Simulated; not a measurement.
## Cs2SnI6 (Fm-3m, No. 225)

Method: r²SCAN (plane waves, PAW).

Run with plane-wave cutoff 560 eV, 6×6×6 k mesh, Fermi–Dirac smearing 0.01 eV, scalar-relativistic PAW data made under PBE.

Cell: relaxed at this level.

```json
{
  "band_gap": "0.46 eV (on the SCF k mesh)",
  "lattice_constant_a": "11.838 Å"
}
```

Note: the volume lies 6 % above that of the published cell.

Spin–orbit coupling is not included; with these elements it can move the gap by several tenths of an eV or more.

The computed numbers hold no vibrational or temperature effects.

Computing time: roughly 2.3 core-minutes.
